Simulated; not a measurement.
The input, for the program:

```yaml
crystal:
  periodic: [false, false, false]
  atoms:
    - {symbol: C, position_ang: [0.000000, -0.853315, 1.664130]}
    - {symbol: Ga, position_ang: [0.000000, 0.280570, 0.099192]}
    - {symbol: F, position_ang: [0.000000, -0.587217, -1.420473]}
    - {symbol: H, position_ang: [0.000000, 1.828378, 0.082706]}
basis:
  gaussian: {orbitals: cc-pVTZ}
total_charge: 1
magnetization: {spin_polarized: true, initial_magnetization: 2}
hamiltonian: {xc: {name: B2PLYP}}
correlation: {electrons: outside_noble_gas}
```

```sh
$ dft run in.yaml --threads 2 --pin off --events-out ev --progress --plain --max-ram 16896MiB --backend cuda --devices 0, --max-vram 18GiB
```

(1) Roughly how long does this take on 2 threads of AMD EPYC 7R13 with a shared H100 80 GB, shared host, and how much host memory?

```
729 factors; integrals over basis functions are off by at most 1.6e-3 eV
mean field evaluation 1: about -56108.6116 eV, gradient 5.7e1 eV
mean field evaluation 2: about -56108.6418 eV, gradient 5.7e1 eV
mean field evaluation 4: about -56116.2394 eV, gradient 1.7e1 eV
mean field evaluation 8: about -56118.6514 eV, gradient 6.8e-1 eV
mean field evaluation 16: about -56118.6689 eV, gradient 3.0e-2 eV
mean field evaluation 32: about -56118.6690 eV, gradient 1.8e-5 eV
mean field evaluation 64: about -56055.3333 eV, gradient 5.6e1 eV
mean field evaluation 96: about -56118.3962 eV, gradient 4.4e-4 eV
mean field -56118.66902291 eV, -2062.3230479920 hartree, gradient 4.2e-6 eV, S^2 2.007824; 6 other end points of the search recorded, 0 dependent functions left out
16 core orbitals not correlated, not the lowest: weight in the atoms' cores, before any rotation towards them, 0.939 or more for the frozen orbitals, at most 0.056 for the correlated occupied ones
reference -56118.66915800 eV, -2062.3230529564 hartree; 8, 6 occupied and 93, 95 virtual orbitals, 729 factors
second order -12.83859461 eV of doubles, -0.00000000 eV of singles
Total energy: -56122.13557855 eV, -2062.4504415618 hartree
```

## Answers

(1) 3 s wall and 0.81 GiB.
